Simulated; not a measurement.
# CH2F2: levels of theory, part 2 of 2

Aim: for CH2F2, compare levels of theory; the runs are relaxing the atoms, batch in weak fields and harmonic vibrations.

Hartree-Fock, Gaussian basis def2-SVP, and further levels as typed in the inputs.

**11. Relaxing the atoms: PBE, Gaussian basis def2-TZVPP**

Contents of input.yaml:

```yaml
relax:
  f_tol: 0.001
  max_steps: 200
crystal:
  periodic: [false, false, false]
  atoms:
    - { symbol: F, position_ang: [-1.062, 0.76498, -0.06243] }
    - { symbol: C, position_ang: [-0.00267, -0.07599, 0.00221] }
    - { symbol: F, position_ang: [1.11321, 0.69086, 0.02008] }
    - { symbol: H, position_ang: [-0.05753, -0.66253, 0.9215] }
    - { symbol: H, position_ang: [0.00899, -0.71732, -0.88136] }
basis:
  gaussian: { orbitals: def2-TZVPP }
hamiltonian:
  xc: pbe
```

Command:

```console
> dft run input.yaml --threads 4 --pin off --max-ram 14336MiB --backend cpu --events-out ev --progress --plain --runs-dir out
```

Standard output (excerpt; [...] marks lines left out):

```text
Warning: RAYON_NUM_THREADS=4 ignored (pool sized by the plan → 4); use --threads N
[...]
Functional definition: PBE
[...]
610 factors; their error is unknown
[...]
mean field -6499.48443424 eV, -238.8516474495 hartree, gradient 1.9e-5 eV, S^2 0.000000; 0 other end points of the search recorded, 0 dependent functions left out
[...]
reference -6499.48445759 eV, -238.8516483075 hartree; 13, 13 occupied and 108, 108 virtual orbitals, 610 factors
[...]
Atom 0 at    -1.087253     0.757578    -0.063137 Å, force    -0.000009    -0.000005    -0.000000 eV/Å
Atom 1 at    -0.002726    -0.077504     0.002254 Å, force    -0.000000     0.000006    -0.000000 eV/Å
Atom 2 at     1.137885     0.681759     0.021267 Å, force     0.000009    -0.000006     0.000000 eV/Å
Atom 3 at    -0.057873    -0.652978     0.939115 Å, force     0.000001     0.000002    -0.000020 eV/Å
Atom 4 at     0.009967    -0.708855    -0.899499 Å, force    -0.000001     0.000003     0.000020 eV/Å
Dipole moment:    -0.013119    -0.372929     0.010849 e Å
```

It took 3.7 s on 4 threads of Arm Neoverse V1, shared host; peak memory 0.15 GiB.

The steps of the relaxation:

```csv
step,E - E(step 1) (eV),largest force component (eV/Å)
1,0.0000,0.7115
2,-0.0175,0.3005
3,-0.0213,0.0532
4,-0.0213,0.0013
5,-0.0213,0.0012
6,-0.0213,0.0000
```

Step 1 is the start.

Before: Bond lengths: F1–C2 1.354 Å, C2–F3 1.354 Å, C2–H4 1.092 Å, C2–H5 1.092 Å. Angles: F1–C2–F3 107.1°, F1–C2–H4 109.5°, F1–C2–H5 109.5°, F3–C2–H4 109.5°, F3–C2–H5 109.5°, H4–C2–H5 111.5°.

After: Bond lengths: F1–C2 1.370 Å, C2–F3 1.370 Å, C2–H4 1.101 Å, C2–H5 1.101 Å. Angles: F1–C2–F3 108.8°, F1–C2–H4 108.6°, F1–C2–H5 108.6°, F3–C2–H4 108.6°, F3–C2–H5 108.6°, H4–C2–H5 113.4°.

**12. Batch in weak fields**

It takes final geometries of earlier steps.

Contents of input.yaml:

```yaml
hamiltonian:
  xc: pbe
batch:
  members: [f0p.yaml, f0m.yaml, f1p.yaml, f1m.yaml, f2p.yaml, f2m.yaml]
output:
  forces: true
scf:
  lower_state_search: "off"
# f0m.yaml, one of 6 members:
crystal:
  periodic: [false, false, false]
  atoms:
    - { symbol: F, position_ang: [-1.08725312, 0.75757841, -0.06313691] }
    - { symbol: C, position_ang: [-0.00272638, -0.07750442, 0.00225403] }
    - { symbol: F, position_ang: [1.13788537, 0.68175892, 0.02126695] }
    - { symbol: H, position_ang: [-0.05787253, -0.65297822, 0.93911494] }
    - { symbol: H, position_ang: [0.00996666, -0.70885468, -0.89949902] }
basis:
  gaussian:
    orbitals: def2-TZVPP
    point_charges:
      - { charge: 2.500062, position_ang: [60.0, 0.0, 0.0] }
      - { charge: -2.500062, position_ang: [-60.0, 0.0, 0.0] }
```

Command:

```console
> dft run input.yaml --threads 4 --pin off --max-ram 14336MiB --backend cpu --events-out ev --progress --plain --runs-dir out
```

Standard output (excerpt; [...] marks lines left out):

```text
Warning: RAYON_NUM_THREADS=4 ignored (pool sized by the plan → 4); use --threads N
[...]
[... 1 set-up line as earlier in the session ...]
[...]
Member 1: Total energy: -6499.50606559 eV, -238.8524423868 hartree
Member 1: Atom 0 at    -1.087253     0.757578    -0.063137 Å, force     0.014801    -0.007866     0.000579 eV/Å
Member 1: Atom 1 at    -0.002726    -0.077504     0.002254 Å, force    -0.030198     0.000328    -0.000600 eV/Å
[...]
Member 4: Atom 2 at     1.137885     0.681759     0.021267 Å, force    -0.000237    -0.000163    -0.005170 eV/Å
Member 4: Atom 3 at    -0.057873    -0.652978     0.939115 Å, force     0.000115     0.000802    -0.002041 eV/Å
Member 4: Atom 4 at     0.009967    -0.708855    -0.899499 Å, force     0.000044    -0.000905    -0.001859 eV/Å
Member 4: Dipole moment:    -0.013103    -0.372934     0.014059 e Å
Member 4: Checks for a lower state left out: stability, starts, cluster_reference, orbital_swaps, neighbouring_geometries, increment
```

Wall time 2.1 s (4 threads of Arm Neoverse V1, shared host); peak memory 0.23 GiB.

**13. Harmonic vibrations**

It takes the final geometry of step 12.

Contents of input.yaml:

```yaml
crystal:
  periodic: [false, false, false]
  atoms:
    - { symbol: F, position_ang: [-1.08725312, 0.75757841, -0.06313691] }
    - { symbol: C, position_ang: [-0.00272638, -0.07750442, 0.00225403] }
    - { symbol: F, position_ang: [1.13788537, 0.68175892, 0.02126695] }
    - { symbol: H, position_ang: [-0.05787253, -0.65297822, 0.93911494] }
    - { symbol: H, position_ang: [0.00996666, -0.70885468, -0.89949902] }
basis:
  gaussian: { orbitals: def2-TZVPP }
hamiltonian:
  xc: pbe
phonons: {}
```

Command:

```console
> dft run input.yaml --threads 4 --pin off --max-ram 14336MiB --backend cpu --events-out ev --progress --plain --runs-dir out
```

Standard output (excerpt; [...] marks lines left out):

```text
Warning: RAYON_NUM_THREADS=4 ignored (pool sized by the plan → 4); use --threads N
[...]
[... 1 set-up line as earlier in the session ...]
[...]
610 factors; their error is unknown
[...]
mean field -6499.50574338 eV, -238.8524305460 hartree, gradient 1.6e-5 eV, S^2 0.000000; 0 other end points of the search recorded, 0 dependent functions left out
[...]
reference -6499.50576656 eV, -238.8524313978 hartree; 13, 13 occupied and 108, 108 virtual orbitals, 610 factors
[...]
Atom 1 at    -0.002726    -0.077504     0.002254 Å, force     0.000000     0.000006    -0.000000 eV/Å
Atom 2 at     1.137885     0.681759     0.021267 Å, force     0.000009    -0.000006     0.000000 eV/Å
Atom 3 at    -0.057873    -0.652978     0.939115 Å, force     0.000001     0.000001    -0.000020 eV/Å
Atom 4 at     0.009967    -0.708855    -0.899499 Å, force    -0.000001     0.000003     0.000020 eV/Å
Dipole moment:    -0.013119    -0.372929     0.010849 e Å
Vibrations: 506.73 1038.04 1076.16 1140.63 1219.14 1400.47 1471.25 2962.26 3031.20 cm⁻¹, zero-point energy 0.858336 eV
```

Wall time 3.8 s (4 threads of Arm Neoverse V1, shared host); peak memory 0.12 GiB.

Harmonic frequencies from the force constants, with rigid motions projected out (i: imaginary):

```csv
mode,cm⁻¹,IR (km/mol)
1,507,3.6
2,1038,245.6
3,1076,92.0
4,1141,14.5
5,1219,0.0
6,1401,13.0
7,1471,0.3
8,2963,46.2
9,3032,43.0
```

**14. Relaxing the atoms: r2SCAN, Gaussian basis def2-TZVPP**

Contents of input.yaml:

```yaml
relax:
  f_tol: 0.001
  max_steps: 200
crystal:
  periodic: [false, false, false]
  atoms:
    - { symbol: F, position_ang: [-1.062, 0.76498, -0.06243] }
    - { symbol: C, position_ang: [-0.00267, -0.07599, 0.00221] }
    - { symbol: F, position_ang: [1.11321, 0.69086, 0.02008] }
    - { symbol: H, position_ang: [-0.05753, -0.66253, 0.9215] }
    - { symbol: H, position_ang: [0.00899, -0.71732, -0.88136] }
basis:
  gaussian: { orbitals: def2-TZVPP }
hamiltonian:
  xc: r2scan
```

Command:

```console
> dft run input.yaml --threads 4 --pin off --max-ram 14336MiB --backend cpu --events-out ev --progress --plain --runs-dir out
```

Standard output (excerpt; [...] marks lines left out):

```text
Warning: RAYON_NUM_THREADS=4 ignored (pool sized by the plan → 4); use --threads N
[...]
Functional definition: r2SCAN
[...]
610 factors; their error is unknown
[...]
mean field -6503.12589859 eV, -238.9854687962 hartree, gradient 8.8e-6 eV, S^2 0.000000; 0 other end points of the search recorded, 0 dependent functions left out
[...]
reference -6503.12590517 eV, -238.9854690380 hartree; 13, 13 occupied and 108, 108 virtual orbitals, 610 factors
[...]
Atom 0 at    -1.076291     0.753935    -0.062622 Å, force    -0.000058     0.000228    -0.000009 eV/Å
Atom 1 at    -0.002766    -0.078638     0.002287 Å, force    -0.000014    -0.000380     0.000011 eV/Å
Atom 2 at     1.126693     0.678870     0.020942 Å, force     0.000074     0.000224    -0.000004 eV/Å
Atom 3 at    -0.057509    -0.649334     0.932792 Å, force    -0.000006    -0.000032     0.000125 eV/Å
Atom 4 at     0.009872    -0.704833    -0.893400 Å, force     0.000003    -0.000040    -0.000123 eV/Å
Dipole moment:    -0.013496    -0.383649     0.011161 e Å
```

It took 6.3 s on 4 threads of Arm Neoverse V1, shared host; peak memory 0.17 GiB.

Step by step:

| step | E - E(step 1) (eV) | largest force component (eV/Å) |
| --- | --- | --- |
| 1 | 0.0000 | 0.3045 |
| 2 | -0.0062 | 0.1428 |
| 3 | -0.0074 | 0.0157 |
| 4 | -0.0074 | 0.0028 |
| 5 | -0.0074 | 0.0025 |
| 6 | -0.0074 | 0.0004 |

Step 1 is the start.

Before: Bond lengths: F1–C2 1.354 Å, C2–F3 1.354 Å, C2–H4 1.092 Å, C2–H5 1.092 Å. Angles: F1–C2–F3 107.1°, F1–C2–H4 109.5°, F1–C2–H5 109.5°, F3–C2–H4 109.5°, F3–C2–H5 109.5°, H4–C2–H5 111.5°.

After: Bond lengths: F1–C2 1.360 Å, C2–F3 1.360 Å, C2–H4 1.093 Å, C2–H5 1.093 Å. Angles: F1–C2–F3 108.4°, F1–C2–H4 108.7°, F1–C2–H5 108.7°, F3–C2–H4 108.7°, F3–C2–H5 108.7°, H4–C2–H5 113.5°.

**15. Batch in weak fields**

It takes final geometries of earlier steps.

Contents of input.yaml:

```yaml
hamiltonian:
  xc: r2scan
batch:
  members: [f0p.yaml, f0m.yaml, f1p.yaml, f1m.yaml, f2p.yaml, f2m.yaml]
output:
  forces: true
scf:
  lower_state_search: "off"
# f0m.yaml, one of 6 members:
crystal:
  periodic: [false, false, false]
  atoms:
    - { symbol: F, position_ang: [-1.0762909, 0.75393453, -0.06262167] }
    - { symbol: C, position_ang: [-0.00276624, -0.07863763, 0.00228696] }
    - { symbol: F, position_ang: [1.12669334, 0.67886995, 0.02094182] }
    - { symbol: H, position_ang: [-0.05750853, -0.64933393, 0.93279241] }
    - { symbol: H, position_ang: [0.00987233, -0.70483293, -0.89339951] }
basis:
  gaussian:
    orbitals: def2-TZVPP
    point_charges:
      - { charge: 2.500062, position_ang: [60.0, 0.0, 0.0] }
      - { charge: -2.500062, position_ang: [-60.0, 0.0, 0.0] }
```

Command:

```console
> dft run input.yaml --threads 4 --pin off --max-ram 14336MiB --backend cpu --events-out ev --progress --plain --runs-dir out
```

Standard output (excerpt; [...] marks lines left out):

```text
Warning: RAYON_NUM_THREADS=4 ignored (pool sized by the plan → 4); use --threads N
[...]
[... 1 set-up line as earlier in the session ...]
[...]
Member 0: Total energy: -6503.13310648 eV, -238.9857336813 hartree
Member 0: Atom 0 at    -1.076291     0.753935    -0.062622 Å, force    -0.015262     0.008276    -0.000632 eV/Å
Member 0: Atom 1 at    -0.002766    -0.078638     0.002287 Å, force     0.031020    -0.000704     0.000612 eV/Å
[...]
Member 4: Atom 2 at     1.126693     0.678870     0.020942 Å, force    -0.000170     0.000068    -0.005448 eV/Å
Member 4: Atom 3 at    -0.057509    -0.649334     0.932792 Å, force     0.000111     0.000743    -0.002035 eV/Å
Member 4: Atom 4 at     0.009872    -0.704833    -0.893400 Å, force     0.000052    -0.000927    -0.002138 eV/Å
Member 4: Dipole moment:    -0.013482    -0.383653     0.014245 e Å
Member 4: Checks for a lower state left out: stability, starts, cluster_reference, orbital_swaps, neighbouring_geometries, increment
```

Run time: 4.7 s. Hardware: 4 threads of Arm Neoverse V1, shared host; peak memory 0.25 GiB.

**16. Harmonic vibrations**

It takes the final geometry of step 15.

Contents of input.yaml:

```yaml
crystal:
  periodic: [false, false, false]
  atoms:
    - { symbol: F, position_ang: [-1.0762909, 0.75393453, -0.06262167] }
    - { symbol: C, position_ang: [-0.00276624, -0.07863763, 0.00228696] }
    - { symbol: F, position_ang: [1.12669334, 0.67886995, 0.02094182] }
    - { symbol: H, position_ang: [-0.05750853, -0.64933393, 0.93279241] }
    - { symbol: H, position_ang: [0.00987233, -0.70483293, -0.89339951] }
basis:
  gaussian: { orbitals: def2-TZVPP }
hamiltonian:
  xc: r2scan
phonons: {}
```

Command:

```console
> dft run input.yaml --threads 4 --pin off --max-ram 14336MiB --backend cpu --events-out ev --progress --plain --runs-dir out
```

Standard output (excerpt; [...] marks lines left out):

```text
Warning: RAYON_NUM_THREADS=4 ignored (pool sized by the plan → 4); use --threads N
[...]
[... 1 set-up line as earlier in the session ...]
[...]
610 factors; their error is unknown
[...]
mean field -6503.13333557 eV, -238.9857421000 hartree, gradient 9.0e-6 eV, S^2 0.000000; 0 other end points of the search recorded, 0 dependent functions left out
[...]
reference -6503.13334214 eV, -238.9857423414 hartree; 13, 13 occupied and 108, 108 virtual orbitals, 610 factors
[...]
Atom 1 at    -0.002766    -0.078638     0.002287 Å, force    -0.000013    -0.000381     0.000011 eV/Å
Atom 2 at     1.126693     0.678870     0.020942 Å, force     0.000074     0.000224    -0.000004 eV/Å
Atom 3 at    -0.057509    -0.649334     0.932792 Å, force    -0.000006    -0.000032     0.000125 eV/Å
Atom 4 at     0.009872    -0.704833    -0.893400 Å, force     0.000003    -0.000040    -0.000123 eV/Å
Dipole moment:    -0.013496    -0.383649     0.011161 e Å
Vibrations: 527.15 1074.26 1112.37 1183.44 1266.68 1451.52 1526.15 3029.45 3102.99 cm⁻¹, zero-point energy 0.884876 eV
```

Wall time 6.4 s (4 threads of Arm Neoverse V1, shared host); peak memory 0.13 GiB.

Harmonic frequencies from the force constants, with rigid motions projected out (i: imaginary):

```csv
mode,cm⁻¹,IR (km/mol)
1,527,4.1
2,1075,257.6
3,1113,102.5
4,1184,17.2
5,1267,0.0
6,1452,14.8
7,1526,0.5
8,3030,51.2
9,3103,47.6
```

**17. Relaxing the atoms: B3LYP, Gaussian basis def2-TZVPP**

Contents of input.yaml:

```yaml
relax:
  f_tol: 0.001
  max_steps: 200
crystal:
  periodic: [false, false, false]
  atoms:
    - { symbol: F, position_ang: [-1.062, 0.76498, -0.06243] }
    - { symbol: C, position_ang: [-0.00267, -0.07599, 0.00221] }
    - { symbol: F, position_ang: [1.11321, 0.69086, 0.02008] }
    - { symbol: H, position_ang: [-0.05753, -0.66253, 0.9215] }
    - { symbol: H, position_ang: [0.00899, -0.71732, -0.88136] }
basis:
  gaussian: { orbitals: def2-TZVPP }
hamiltonian:
  xc: { name: B3LYP }
```

Command:

```console
> dft run input.yaml --threads 4 --pin off --max-ram 14336MiB --backend cpu --events-out ev --progress --plain --runs-dir out
```

Standard output (excerpt; [...] marks lines left out):

```text
Warning: RAYON_NUM_THREADS=4 ignored (pool sized by the plan → 4); use --threads N
[...]
Functional definition: B3LYP
[...]
610 factors; their error is unknown
[...]
mean field -6506.13885685 eV, -239.0961929701 hartree, gradient 1.7e-5 eV, S^2 0.000000; 0 other end points of the search recorded, 0 dependent functions left out
[...]
reference -6506.13901760 eV, -239.0961988775 hartree; 13, 13 occupied and 108, 108 virtual orbitals, 610 factors
[...]
Atom 0 at    -1.079036     0.753313    -0.062704 Å, force     0.000358     0.000184     0.000008 eV/Å
Atom 1 at    -0.002751    -0.078212     0.002275 Å, force    -0.000025    -0.000523     0.000015 eV/Å
Atom 2 at     1.129388     0.678063     0.021066 Å, force    -0.000340     0.000209    -0.000019 eV/Å
Atom 3 at    -0.057379    -0.648924     0.929747 Å, force    -0.000019     0.000084     0.000616 eV/Å
Atom 4 at     0.009778    -0.704239    -0.890383 Å, force     0.000026     0.000046    -0.000620 eV/Å
Dipole moment:    -0.014097    -0.400735     0.011658 e Å
```

Run time: 3.8 s. Hardware: 4 threads of Arm Neoverse V1, shared host; peak memory 0.17 GiB.

Relaxation path:

```csv
step,energy from step 1 (eV),largest force component (eV/Å)
1,0.0000,0.3771
2,-0.0070,0.1738
3,-0.0087,0.0125
4,-0.0087,0.0006
```

Step 1 is the start.

Before: Bond lengths: F1–C2 1.354 Å, C2–F3 1.354 Å, C2–H4 1.092 Å, C2–H5 1.092 Å. Angles: F1–C2–F3 107.1°, F1–C2–H4 109.5°, F1–C2–H5 109.5°, F3–C2–H4 109.5°, F3–C2–H5 109.5°, H4–C2–H5 111.5°.

After: Bond lengths: F1–C2 1.362 Å, C2–F3 1.362 Å, C2–H4 1.090 Å, C2–H5 1.090 Å. Angles: F1–C2–F3 108.6°, F1–C2–H4 108.7°, F1–C2–H5 108.7°, F3–C2–H4 108.7°, F3–C2–H5 108.7°, H4–C2–H5 113.4°.

**18. Summary of results**

The summary covers parts 1 to 2.

```
step                                  level  energy above the lowest (eV)  charge  2S+1 typed  ⟨S²⟩  dipole (D)   time
   2  Hartree-Fock, Gaussian basis def2-SVP                         0.000       0           1  0.00        2.15  1.6 s
   4  Hartree-Fock, Gaussian basis def2-SVP                         0.000       0           1  0.00        2.15  1.2 s
   5           PBE, Gaussian basis def2-SVP                         0.000       0           1  0.00        1.64  2.1 s
   7           PBE, Gaussian basis def2-SVP                         0.000       0           1  0.00        1.64  1.9 s
   8         LDA, Gaussian basis def2-TZVPP                         0.000       0           1  0.00        1.77  2.2 s
  10         LDA, Gaussian basis def2-TZVPP                         0.000       0           1  0.00        1.77  2.8 s
  11         PBE, Gaussian basis def2-TZVPP                         0.000       0           1  0.00        1.79  3.7 s
  13         PBE, Gaussian basis def2-TZVPP                         0.000       0           1  0.00        1.79  3.8 s
  14      r2SCAN, Gaussian basis def2-TZVPP                         0.000       0           1  0.00        1.84  6.3 s
  16      r2SCAN, Gaussian basis def2-TZVPP                         0.000       0           1  0.00        1.84  6.4 s
  17       B3LYP, Gaussian basis def2-TZVPP                           n/a       0           1  0.00        1.93  3.8 s
```

Energies compare only among runs of one formula, size, charge, level and basis; each such set counts from its lowest member.

| quantity | value |
| --- | --- |
| mean polarisability (step 3) | 1.69 Å³ |
| harmonic frequencies (step 4) | 589 to 3344 cm⁻¹ |
| zero-point energy (step 4) | 0.974 eV |
| mean polarisability (step 6) | 1.98 Å³ |
| harmonic frequencies (step 7) | 521 to 3003 cm⁻¹ |
| zero-point energy (step 7) | 0.863 eV |
| mean polarisability (step 9) | 2.46 Å³ |
| harmonic frequencies (step 10) | 523 to 3002 cm⁻¹ |
| zero-point energy (step 10) | 0.860 eV |
| mean polarisability (step 12) | 2.46 Å³ |
| harmonic frequencies (step 13) | 507 to 3032 cm⁻¹ |
| zero-point energy (step 13) | 0.858 eV |
| mean polarisability (step 15) | 2.35 Å³ |
| harmonic frequencies (step 16) | 527 to 3103 cm⁻¹ |
| zero-point energy (step 16) | 0.885 eV |

**Reading.** In step 4 all modes are real: a minimum. In step 7 all modes are real: a minimum. In step 10 all modes are real: a minimum. In step 13 all modes are real: a minimum. In step 16 all modes are real: a minimum.
